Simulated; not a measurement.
Species: P, charge 0, quartet.

Total energies in hartree. Open shells are spin-unrestricted; no spin-orbit coupling. Correlated methods leave the cores frozen. No relativity.

```tsv
species	HF/aug-cc-pV(T+d)Z	CCSD(T)/aug-cc-pV(T+d)Z	HF/aug-cc-pV(Q+d)Z	CCSD(T)/aug-cc-pV(Q+d)Z	CCSDT(Q)/aug-cc-pV(Q+d)Z
1: P (quartet)	-340.71649	-340.82278	-340.71874	-340.82863	-340.82954
2: P+ (triplet)	-340.35227	-340.43778	-340.35469	-340.44271	-340.44342
```

Question: Work out the first ionisation energy (P+ (triplet) against P (quartet)) in eV: take Hartree-Fock from aug-cc-pV(Q+d)Z, extrapolate the CCSD(T) correlation energy as X^-3 (X = 3, 4), and add CCSDT(Q) - CCSD(T) in aug-cc-pV(Q+d)Z. 1 hartree = 27.211 eV.

Answer: 
Species 1: correlation (64·(-0.10989) - 27·(-0.10629))/37 = -0.11252; step -0.00091; E1 = -340.71874 + (-0.11252) + (-0.00091) = -340.83217
Species 2: correlation (64·(-0.08802) - 27·(-0.08551))/37 = -0.08985; step -0.00071; E2 = -340.35469 + (-0.08985) + (-0.00071) = -340.44525
-1·E1 +1·E2 = 0.38692 hartree = 10.53 eV. Measured: 10.49 eV (NIST values in pymatgen's periodic table), between the lowest fine-structure levels. The composite differs from it by +0.04 eV; core, relativistic and spin-orbit terms are not in it.
